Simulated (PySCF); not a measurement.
**Orbital energies, ionisation energy and electron affinity**

C₃H₄S₂.
Structure used (PBE0-D3(BJ)/def2-SVP), in Å, numbered top down from 1:
```
atom  x, y, z in Å
C1    -1.4069   -0.1151    0.0115
S2    -0.4342    1.0470   -0.9601
C3     1.2021    0.6285   -0.4617
C4     1.5599   -0.3268    0.3685
S5     1.9774   -1.4643    1.3572
H6    -1.1684   -1.1557   -0.2524
H7    -2.4575    0.0867   -0.2369
H8    -1.2538    0.0418    1.0892
H9     1.9820    1.2557   -0.9078
```

Level: PBE0/def2-SVPD (PySCF). Frontier orbitals with their largest atomic shares (Löwdin; up to four atoms above 4 %):

```csv
orbital,ε (eV),main atoms
HOMO−3,-9.91,"S2 50 %, C1 20 %, C3 10 %, C4 6 %"
HOMO−2,-9.17,"S5 48 %, C4 28 %, S2 13 %, C3 6 %"
HOMO−1,-8.15,"S2 36 %, S5 26 %, C3 16 %, C4 11 %"
HOMO,-5.82,?
LUMO,-2.57,"S5 40 %, C4 37 %, C3 9 %, S2 9 %"
LUMO+1,0.09,"C4 28 %, C3 26 %, S5 26 %, S2 12 %"
LUMO+2,0.29,"S2 48 %, C1 14 %, S5 10 %, H6 7 %"
```

Problem. What vertical ionisation energy does ΔSCF give, and how far is −ε(HOMO) from it?

Solution. ΔSCF: 7.75 eV (748 kJ/mol; threshold wavelength 160 nm); ⟨S²⟩ of the doublet left behind is 0.760, against 0.75 for a pure doublet. −ε(HOMO) is 5.82 eV, 1.93 eV below it. In exact Kohn–Sham theory the two would be equal; PBE0 (global hybrid, 25 % exact exchange) falls short of its own ΔSCF value by 25 %.

Problem. On which atoms does the HOMO lie?

Solution. S2 (sulfide sulfur) 32 %, S5 (sulfur bonded to C) 28 %, C3 (outer carbon of cumulated double bonds) 17 %, C4 (central carbon of cumulated double bonds) 16 %, so no atom holds as much as 40 %. The HOMO−1 lies 2.33 eV lower.

Problem. And the vertical electron affinity, the fundamental gap, Mulliken's electronegativity and the hardness (with the factor ½)?

Solution. EA = 0.77 eV by ΔSCF (−ε(LUMO) = 2.57 eV). IE − EA = 6.98 eV against an orbital gap of 3.25 eV; (IE + EA)/2 = 4.26 eV; (IE − EA)/2 = 3.49 eV. Parr's electrophilicity index (IE + EA)²/[8(IE − EA)] is 1.30 eV.

Problem. What kinetic energy would electrons from this vertical process carry with 118.2 nm light (10.49 eV)?

Solution. 10.49 − 7.75 = 2.74 eV.

Problem. The lowest singlet excitation (vertical TDDFT, same level) lies at 1.66 eV. How far is it below IE − EA?

Solution. IE − EA = 6.98 eV, so by 5.32 eV.

Problem. Shift the occupied levels rigidly so that −ε(HOMO) equals the ΔSCF value. What binding energies result?

Solution. The shift is +1.93 eV: HOMO 7.75, HOMO−1 10.08, HOMO−2 11.10, HOMO−3 11.84 eV. A rigid shift is only a rough guide to the deeper ionisations.

The structure is a single PBE0-D3(BJ)/def2-SVP conformer in the gas phase; no vibrational or solvent corrections.

Timing: the TDDFT PBE0/def2-SVPD run behind this (9 atoms in its input) took 34 s (wall time) on one thread (processor not recorded).
